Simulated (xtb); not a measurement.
**GFN-FF run of P3H3 (cyclo-(PH)3)**

Aim: a structure relaxation of P3H3 (cyclo-(PH)3). 

The calculation is run with xtb 6.7.1 later snapshot.

1 further run of the same task is left out (set aside as unsound or not needed).

**1. The system as given**

The species is P3H3 (6 atoms), meant as a singlet with charge 0. All atoms were displaced at random from a relaxed shape. The run starts from this shape.

Bond lengths: P1–P2 2.242 Å, P1–P3 2.183 Å, P2–P3 1.988 Å, P1–H4 1.186 Å, P2–H5 1.297 Å. Angles: P1–P2–P3 61.8°, P2–P1–P3 53.4°, P1–P3–P2 64.8°, P1–P2–H5 98.2°, P3–P2–H5 94.3°, P2–P1–H4 92.3°, P3–P1–H4 92.5°. A long bond or contact: P3–H6 1.702 Å.

**2. A geometry optimisation at GFN-FF**

File mol.coord:

```
$coord
      1.928881249928     -0.989233831719      1.064766184920  p
     -0.326828133254      2.424820974075     -0.030934816660  p
     -1.104903967807     -0.837262056777     -1.725697897008  p
      0.510490615306     -1.507151070695      2.721715845515  h
     -2.122748253053      2.204781264123      1.622991282135  h
      1.027519683004     -0.663596225924     -4.127180753444  h
$end
```

Launch:

```sh
xtb --gfnff --opt lax --parallel 1 -- mol.coord > mol.out
```

Log:

```text
* xtb version 6.7.1
[...]
   *** GEOMETRY OPTIMIZATION CONVERGED AFTER 8 ITERATIONS ***
[...]
         ::                     SUMMARY                     ::
         :::::::::::::::::::::::::::::::::::::::::::::::::::::
         :: total energy              -0.481538242795 Eh    ::
         :: gradient norm              0.000670500183 Eh/a0 ::
         ::.................................................::
         :: bond energy               -0.509519678526 Eh    ::
         :: angle energy               0.007469093061 Eh    ::
         :: torsion energy             0.004041236526 Eh    ::
         :: repulsion energy           0.020279108295 Eh    ::
         :: electrostat energy        -0.000224229747 Eh    ::
         :: dispersion energy         -0.003581411675 Eh    ::
         :: HB energy                  0.000000000000 Eh    ::
         :: XB energy                  0.000000000000 Eh    ::
         :: bonded atm energy         -0.000002360728 Eh    ::
         :: external energy            0.000000000000 Eh    ::
         :: add. restraining           0.000000000000 Eh    ::
         :: total charge              -0.000000000000 e     ::
[...]
molecular dipole:
                 x           y           z       tot (Debye)
 q only:       -0.023      -0.008       0.020       0.080
           -------------------------------------------------
          |                Geometry Summary                 |
[...]
          | TOTAL ENERGY               -0.481538242795 Eh   |
          | GRADIENT NORM               0.000670500183 Eh/α |
           -------------------------------------------------
########################################################################
[WARNING] Runtime exception occurred
-1- gfnff_setup: Could not read topology file.
########################################################################
[...]
```

Standard error:

```text
normal termination of xtb
```

Wall time 0.013 s (1 thread of Arm Neoverse V2, shared host).

Step by step:

| step | energy from the first frame kept (eV) |
| --- | --- |
| 0 | 0.0000 |
| 1 | -0.9575 |
| 2 | -1.1668 |
| 3 | -1.2258 |
| 4 | -1.2389 |
| 5 | -1.2415 |
| 6 | -1.2432 |
| 7 | -1.2433 |

After the run. Bond lengths: P1–P2 2.173 Å, P1–P3 2.160 Å, P2–P3 2.158 Å, P1–H4 1.383 Å, P2–H5 1.383 Å, P3–H6 1.381 Å. Angles: P1–P2–P3 59.8°, P2–P1–P3 59.8°, P1–P3–P2 60.4°, P1–P2–H5 95.3°, P3–P2–H5 90.5°, P2–P1–H4 94.6°, P3–P1–H4 91.1°, P1–P3–H6 89.6°, P2–P3–H6 89.8°.

**3. Summary of results**

At GFN-FF:

| quantity | value |
| --- | --- |
| steric energy (arbitrary zero) | -0.48154 Eh |
| dipole moment (from atomic charges) | 0.08 D |
| dispersion energy | -9.40 kJ/mol |

**Reading.** At the final geometry: Bond lengths: P1–P2 2.173 Å, P1–P3 2.160 Å, P2–P3 2.158 Å, P1–H4 1.383 Å, P2–H5 1.383 Å, P3–H6 1.381 Å. Angles: P1–P2–P3 59.8°, P2–P1–P3 59.8°, P1–P3–P2 60.4°, P1–P2–H5 95.3°, P3–P2–H5 90.5°, P2–P1–H4 94.6°, P3–P1–H4 91.1°, P1–P3–H6 89.6°, P2–P3–H6 89.8°. The optimisation took 8 steps and changed the energy by -1.243 eV.
